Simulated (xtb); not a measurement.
The xtb input, a single point on neutral acetaldehyde at a distorted geometry (stretched C–O bond, pyramidal carbonyl carbon), not its relaxed structure:
```
$ xtb mol.xyz --gfn 2 --chrg 0 --uhf 0 --json

# file mol.xyz
7

C     -1.13476598     0.25784756    -0.25099192
C      0.36198166     0.35640755    -0.01106710
O      1.07559005    -0.71141430     0.25414264
H     -1.50040415     1.13887403    -0.79825238
H     -1.75110752     0.18608445     0.67484997
H     -1.35551011    -0.63291487    -0.84402764
H      0.63900719     1.31374005     0.50664315
```

Task: What is the computed HOMO-LUMO gap (GFN2-xTB (xtb))?

Result: 2.88 eV

Task: Estimate the total energy that GFN2-xTB returns for this input.

Result: -10.327813 Ha

Task: What is the computed dipole moment (GFN2-xTB)?

Result: 3.50 D

Task: What partial charges in atom order does GFN2-xTB give?

Result: C1 -0.12, C2 0.19, O3 -0.35, H4 0.06, H5 0.09, H6 0.08, H7 0.05
